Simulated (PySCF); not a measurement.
BeH, SMILES [BeH+], charge +1. Heavy atoms are numbered as in [BeH+:1]. Hydrogens are named by the atom that carries them.

Coordinates come from a PBE0-D3(BJ)/def2-TZVPD optimisation. The multiplicity is an assumed one; other spin states were not compared.

Method: HF/def2-TZVPD (PySCF).

Mulliken values depend strongly on the basis, most of all with diffuse functions as here. ESP charges are fitted to the potential on shells at 1.4 to 2.0 van der Waals radii. Atomic charges (e), one atom of each kind:

```
atom       meta-Löwdin  Mulliken    IAO  ESP fit
---------  -----------  --------  -----  -------
Be1 (BeH)         1.29      0.64   1.40        ?
H on Be1         -0.29      0.36  -0.40        ?
```

Problem. Complete the blanks. (The exact figures need the calculation; the answer reports its results.)

Solution. 
- Be1 (BeH), ESP fit: 1.35
- H on Be1, ESP fit: -0.35
